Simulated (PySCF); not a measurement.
C4H6N2.
Atom-mapped SMILES: `[CH3:1][c:2]1[n:3][cH:4][cH:5][nH:6]1` (hydrogens: H7, H8, H9 on C1; H10 on C4; H11 on C5; H12 on N6)

Method: PBE0-D3(BJ)/def2-TZVP geometry optimisation, gas phase in PySCF.

(1) What internal coordinates does the optimisation give?

## Answers

(1) 
```
               bond  length (bohr)     order
              C1–C2          2.802    single
              C2–N3          2.476  aromatic
              N3–C4          2.587  aromatic
              C4–C5          2.576  aromatic
              C5–N6          2.592  aromatic
              C2–N6          2.569  aromatic
C1–H7, C1–H8, C1–H9          2.063    single
             C4–H10          2.039    single
             C5–H11          2.035    single
             N6–H12          1.898    single
```

Bonds in one row agree within 0.02 bohr and their mean is given. Orders are formal, as drawn. A selection of angles:
```
    angle  degrees
 C2–C1–H7    108.5
 C2–C1–H8    111.7
 H7–C1–H8    108.2
 H7–C1–H9    108.6
 C1–C2–N3    126.0
 C1–C2–N6    123.4
 N3–C2–N6    110.7
 C2–N3–C4    106.0
 N3–C4–C5    110.5
N3–C4–H10    121.6
C5–C4–H10    127.9
 C4–C5–N6    104.9
C4–C5–H11    132.7
N6–C5–H11    122.4
C5–N6–H12    126.0
 C2–N6–C5    107.9
C2–N6–H12    126.1
```

The 2 C–C bonds span 1.363 Å (C4–C5, aromatic) to 1.483 Å (C1–C2, drawn single), a spread of 0.120 Å. The C–N distances run from 1.310 Å (C2–N3, aromatic) to 1.372 Å (C5–N6, aromatic), a spread of 0.062 Å. The 5-membered ring C2–N3–C4–C5–N6 has internal angles of 104.9° to 110.7° (sum 540°, against 540° for a flat polygon); it is planar, 0.00 Å rms from its mean plane, widest ring torsion 0°. N6 (pyrrole-type nitrogen) is planar (angles 126.1°, 126.0° and 107.9°, sum 360.0°, 0.00 Å off the plane of its three neighbours). The 6 heavy atoms lie in one plane (0.004 Å rms).

Point group: near Cs, missed by 0.27 Å at most; the miss may be what the optimiser left on a soft mode. PBE0-D3(BJ)/def2-TZVP frequencies: not computed here.

The PBE0-D3(BJ)/def2-TZVP geometry optimisation behind this (12 atoms in its input) took 2.5 min (wall time) on one thread of AMD EPYC 7R43, with a peak memory of 1.1 GiB. The host was shared with other jobs.
